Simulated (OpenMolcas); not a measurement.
# A workflow on PH2 (SMILES [PH2])

Aim: a series of 9 runs (ROHF/pcseg-0, CASSCF(7,6)/pcseg-0, CASPT2(7,6)/pcseg-0, CASPT2[IPEA 0](7,6)/pcseg-0, SC-NEVPT2(7,6)/pcseg-0, PC-NEVPT2(7,6)/pcseg-0, MC-PDFT[tPBE](7,6)/pcseg-0, MRCI(7,6)/pcseg-0, and more) of PH2. 

The results are computed with OpenMolcas 26.06.

**1. The molecule**

PH2 has 3 atoms, charge 0, and is taken as a doublet. SMILES: `[PH2]`. The P1–H3 distance was set to 2.136 Å, away from the relaxed value. At this shape a bond of the SMILES string is far longer than usual.

Bond lengths: P1–H2 1.424 Å. A long bond or contact: P1–H3 2.136 Å.

**2. The energy at ROHF/pcseg-0 (run 1)**

step1.input

```
&GATEWAY
  BASLIB=$CurrDir
  BASISSET
  P.pcseg-0....
  P1 1.108791 -0.092991 0.604807 angstrom
  End of Basis
  BASISSET
  H.pcseg-0....
  H2 0.697701 1.267869 0.523347 angstrom
  H3 -0.640370 -0.742120 -0.434970 angstrom
  End of Basis

&SEWARD

&SCF
  UHF
  SPIN=2
  PRORBITALS=1 1

&RASSCF
  FILEORB=$Project.UnaOrb
  SPIN=2
  NACTEL=1 0 0
  INACTIVE=8
  RAS2=1
  OUTORBITALS=Canonical
  ORBLISTING=Nothing
```

The basis set pcseg-0 is read from a file made from the Basis Set Exchange's data (not shown).

Command:

```sh
export MOLCAS_MEM=1860
pymolcas step1.input > step1.log
```

Output, shortened:

```text
--- Start Module: gateway ---
[...]
--- Stop Module: gateway /rc=_RC_ALL_IS_WELL_ ---
[...]
      Basis functions           17
[...]
--- Start Module: scf ---
[...]
       Convergence after  20 Iterations
[...]
::    Total SCF energy                               -341.3371177369
[...]
      Total spin, S                                     0.5201200276
[...]
--- Stop Module: scf /rc=_RC_ALL_IS_WELL_ ---
--- Start Module: rasscf ---
[...]
      Number of active orbitals                  1
[...]
      Spin quantum number                      0.5
[...]
      Active orbitals                            1
[...]
      Number of CSFs                             1
[...]
      Number of root(s) required                 1
[...]
      Convergence after  7 iterations
[...]
      printout of CI-coefficients larger than  0.05 for root  1
      energy=    -341.337272
      conf/sym  1     Coeff  Weight
             1  u   1.00000 1.00000
      Natural orbitals and occupation numbers for root  1
      sym 1:   1.000000
      ************************************************************************************************************************
      *                                                    Final results                                                     *
[...]
::    RASSCF root number  1 Total energy:   -341.33727170
[...]
      Total electronic charge=   17.000000
      Total            charge=   -0.000000
[...]
      Dipole Moment (debye):
      Origin of the operator (angstrom)=    1.0428   -0.0712    0.5706
                   X=  1.4116E-01               Y=  1.1942E+00               Z=  2.0682E-01           Total=  1.2202E+00
      Quadrupole Moment (debye*angstrom):
[...]
--- Stop Module: rasscf /rc=_RC_ALL_IS_WELL_ ---
[...]
```

Wall time 2.5 s (1 thread of Arm Neoverse V1, shared host); peak memory 0.37 GiB.

**3. A single-point energy at CASSCF(7,6)/pcseg-0 (run 2)**

step2.input

```
>>> EXPORT MOLCAS_PRINT=2

&GATEWAY
 BASLIB = $CurrDir
 BASISSET
 P.pcseg-0....
 P1 1.108791 -0.092991 0.604807 angstrom
 End of Basis
 BASISSET
 H.pcseg-0....
 H2 0.697701 1.267869 0.523347 angstrom
 H3 -0.640370 -0.742120 -0.434970 angstrom
 End of Basis

&SEWARD

&RASSCF
 FILEORB = $CurrDir/step1.RasOrb
 SPIN = 2
 NACTEL = 7 0 0
 INACTIVE = 5
 RAS2 = 6
 ORBLISTING = Nothing
 ORBAPPEAR = Compact
```

The basis set pcseg-0 is read from a file made from the Basis Set Exchange's data (not shown).

Command:

```sh
export MOLCAS_MEM=1860
pymolcas step2.input > step2.log
```

Output, shortened:

```text
--- Start Module: gateway ---
[...]
--- Stop Module: gateway /rc=_RC_ALL_IS_WELL_ ---
--- Start Module: seward ---
[...]
      Basis functions           17
--- Stop Module: seward /rc=_RC_ALL_IS_WELL_ ---
--- Start Module: rasscf ---
[...]
      Number of active orbitals                  6
[...]
      Spin quantum number                      0.5
[...]
      Active orbitals                            6
[...]
      Number of CSFs                           210
[...]
      Number of root(s) required                 1
[...]
      Convergence after 10 iterations
[...]
      printout of CI-coefficients larger than  0.05 for root  1
      energy=    -341.403040
      conf/sym  111111     Coeff  Weight
             1  222u00  -0.94100 0.88548
             5  22udu0  -0.11178 0.01250
             6  22uud0  -0.06423 0.00413
            32  220u20  -0.27924 0.07797
            61  202u02  -0.11386 0.01296
      Natural orbitals and occupation numbers for root  1
      sym 1:   1.995357   1.968795   1.822672   1.000000   0.179428   0.033748
      ************************************************************************************************************************
      *                                                    Final results                                                     *
[...]
::    RASSCF root number  1 Total energy:   -341.40304036
[...]
      Total electronic charge=   17.000000
      Total            charge=   -0.000000
[...]
      Dipole Moment (debye):
      Origin of the operator (angstrom)=    1.0428   -0.0712    0.5706
                   X= -1.4129E-01               Y=  1.0969E+00               Z=  3.9729E-02           Total=  1.1067E+00
      Quadrupole Moment (debye*angstrom):
[...]
--- Stop Module: rasscf /rc=_RC_ALL_IS_WELL_ ---
[...]
```

Wall time 1.9 s (1 thread of Arm Neoverse V1, shared host); peak memory 0.37 GiB.

Runs 3 to 8 aren't shown in full; the table further down has their settings and results.

**4. A single-point energy at MRACPF(7,6)/pcseg-0 (run 9)**

step9.input

```
>>> EXPORT MOLCAS_PRINT=2

&GATEWAY
  BasLib = $CurrDir
  BasisSet
  P.pcseg-0....
  P1 1.108791 -0.092991 0.604807 angstrom
  End of Basis
  BasisSet
  H.pcseg-0....
  H2 0.697701 1.267869 0.523347 angstrom
  H3 -0.640370 -0.742120 -0.434970 angstrom
  End of Basis

&SEWARD

&RASSCF
  FileOrb = $CurrDir/step2.RasOrb
  Spin = 2
  Nactel = 7 0 0
  Inactive = 5
  Ras2 = 6
  OrbListing = Nothing
  OrbAppear = Compact

&MOTRA
  LumOrb
  Frozen = 5

&GUGA
  Electrons = 7
  Spin = 2
  Inactive = 0
  Active = 6
  CIAll = 1

&MRCI
  ACPF
```

The basis set pcseg-0 is read from a file made from the Basis Set Exchange's data (not shown).

Command:

```sh
export MOLCAS_MEM=1860
pymolcas step9.input > step9.log
```

Output, shortened:

```text
--- Start Module: gateway ---
[...]
--- Stop Module: gateway /rc=_RC_ALL_IS_WELL_ ---
[...]
      Basis functions           17
[...]
      Number of active orbitals                  6
[...]
      Spin quantum number                      0.5
[...]
      Active orbitals                            6
[...]
      Number of CSFs                           210
[...]
      Number of root(s) required                 1
[...]
      Convergence after  4 iterations
[...]
      printout of CI-coefficients larger than  0.05 for root  1
      energy=    -341.403040
      conf/sym  111111     Coeff  Weight
             1  222u00   0.94099 0.88546
             5  22udu0   0.11180 0.01250
             6  22uud0   0.06424 0.00413
            32  220u20   0.27925 0.07798
            61  202u02   0.11387 0.01297
      Natural orbitals and occupation numbers for root  1
      sym 1:   1.995356   1.968789   1.822646   1.000000   0.179454   0.033755
      ************************************************************************************************************************
      *                                                    Final results                                                     *
[...]
::    RASSCF root number  1 Total energy:   -341.40304036
[...]
      Dipole Moment (debye):
      Origin of the operator (angstrom)=    1.0428   -0.0712    0.5706
                   X= -1.4137E-01               Y=  1.0968E+00               Z=  3.9682E-02           Total=  1.1066E+00
      Quadrupole Moment (debye*angstrom):
[...]
      *** WARNING: Default frozen orbitals is overwritten by user input.
      *** Default values:   5
[...]
--- Start Module: guga ---
[...]
--- Stop Module: guga /rc=_RC_ALL_IS_WELL_ ---
--- Start Module: mrci ---
[...]
       USE THE DEFAULT ACPF G-VALUE GFAC=  0.28571428571428570
[...]
    MR ACPF CALCULATION.
[...]
            REFERENCE CI ENERGY:  -341.40304036
[...]
        ACPF CORRELATION ENERGY:    -0.02471126
                    ACPF ENERGY:  -341.42775162
[...]
      Total electronic charge=   17.000000
      Total            charge=    0.000000
[...]
  ACPF State   1     Total energy:   -341.42775162
[...]
--- Stop Module: mrci /rc=_RC_ALL_IS_WELL_ ---
[...]
```

It took 2.2 s on 1 thread of Arm Neoverse V1, shared host; peak memory 0.37 GiB.

**5. All runs side by side**

| run | level | active rule | inactive | energy (Eh) | dipole moment (D) of the reference | wall time |
| --- | --- | --- | --- | --- | --- | --- |
| 1 | ROHF/pcseg-0 | – | – | -341.337272 | 1.22 | 2.5 s |
| 2 | CASSCF(7,6)/pcseg-0 | full valence | 5 | -341.403040 | 1.11 | 1.9 s |
| 3 | CASPT2(7,6)/pcseg-0 | full valence | 5 | -341.422938 | 1.11 | 1.8 s |
| 4 | CASPT2[IPEA 0](7,6)/pcseg-0 | full valence | 5 | -341.423609 | 1.11 | 1.8 s |
| 5 | SC-NEVPT2(7,6)/pcseg-0 | full valence | 5 | -341.421266 | 1.11 | 1.9 s |
| 6 | PC-NEVPT2(7,6)/pcseg-0 | full valence | 5 | -341.421556 | 1.11 | 1.9 s |
| 7 | MC-PDFT[tPBE](7,6)/pcseg-0 | full valence | 5 | -341.854632 | 1.11 | 2.1 s |
| 8 | MRCI(7,6)/pcseg-0 | full valence | 5 | -341.427515 | 1.11 | 2.2 s |
| 9 | MRACPF(7,6)/pcseg-0 | full valence | 5 | -341.427752 | 1.11 | 2.2 s |

**6. Outcome**

```
                                                  quantity          value
                  run 9, MRACPF(7,6)/pcseg-0: total energy  -341.42775 Eh
run 9, MRACPF(7,6)/pcseg-0: dipole moment (CASSCF density)         1.11 D
```

**Reading.** Below the ROHF energy at the same shape and in the same basis (pcseg-0): CASSCF(7,6) -65.8 mEh; CASPT2(7,6) -85.7 mEh; CASPT2[IPEA 0](7,6) -86.3 mEh; SC-NEVPT2(7,6) -84.0 mEh; PC-NEVPT2(7,6) -84.3 mEh; MRCI(7,6) -90.2 mEh. Active-space methods hold only the correlation inside their space unless a perturbation or CI step follows. All runs together took 18 s, the longest 2.5 s.
